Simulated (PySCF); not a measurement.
# Which functional comes closest?

Molecule: SMILES NC(C)(C)C, C₄H₁₁N.

Atom-mapped SMILES (the numbers label the heavy atoms): `[CH3:1][C:2]([CH3:3])([CH3:4])[NH2:5]` (H(Xn): hydrogen on atom n).

Geometry PBE0-D3(BJ)/def2-SVP throughout; GIAO in PySCF, gas phase, one conformer, non-relativistic; equivalent atoms averaged; basis pcSseg-1.

Reference values (measured; solution, not stated per compound (mostly CDCl3 or CCl4); Pretsch, Buehlmann, Badertscher, Structure Determination of Organic Compounds, 4th ed. (2009)): δ(C2) = 47.2 ppm, δ(C1/C3/C4) = 32.9 ppm, δ(H(C1)/H(C3)/H(C4)) = 1.15 ppm. Computed shifts are taken against TMS, calculated as an isolated molecule at each level.

How do the functionals HF, LDA, PBE, BLYP, BP86, OPBE, KT2, KT3, B97-D, B3LYP, PBE0, mPW1PW91, WP04, B97-2, BHandHLYP, CAM-B3LYP, wB97X-D, LC-wPBE perform against the reference? Times are CPU seconds on shared hosts with different chips, so compare them loosely; the GGAs took longer than the global hybrids here, which isn't the general rule, and the cause wasn't traced.

Results:


```tsv
functional	kind	C2	C1/C3/C4	H(C1)/H(C3)/H(C4)	mean abs. error C	abs. error H	core-s
HF	Hartree–Fock	38.9	32.1	1.00	4.6	0.15	5.5
LDA	LDA	50.5	36.1	1.15	3.2	0.00	16
PBE	GGA	49.3	34.7	1.12	1.9	0.03	22
BLYP	GGA	50.9	35.3	1.12	3.0	0.03	22
BP86	GGA	49.8	34.9	1.13	2.3	0.02	20
OPBE	GGA	46.0	32.3	1.07	0.9	0.08	20
KT2	GGA	49.4	33.9	1.13	1.6	0.02	20
KT3	GGA	48.3	32.7	1.08	0.6	0.07	19
B97-D	GGA	49.1	34.1	1.13	1.6	0.02	19
B3LYP	global hybrid	48.4	34.8	1.09	1.5	0.06	13
PBE0	global hybrid	46.3	34.1	1.07	1.1	0.08	12
mPW1PW91	global hybrid	46.3	34.0	1.07	1.0	0.08	13
WP04	global hybrid	51.4	33.2	1.03	2.2	0.12	11
B97-2	global hybrid	46.4	33.6	1.08	0.8	0.07	11
BHandHLYP	global hybrid	44.9	33.9	1.05	1.7	0.10	11
CAM-B3LYP	range-separated hybrid	46.7	34.6	1.08	1.1	0.07	15
wB97X-D	range-separated hybrid	46.1	34.3	1.08	1.2	0.07	15
LC-wPBE	range-separated hybrid	43.6	33.4	1.05	2.1	0.10	22
```

For ¹³C the closest is KT3 (0.6 ppm, with B97-2, OPBE practically level) and the furthest HF (4.6 ppm).

For ¹H the closest is LDA (0.00 ppm, with BP86, KT2, B97-D, PBE, BLYP practically level) and the furthest HF (0.15 ppm). One molecule is a small sample, and vibrational and solvent effects are absent from the calculation.

Hardware for the timed runs behind this: one thread of Arm Neoverse V1 (where recorded). Some machines were shared with other jobs.
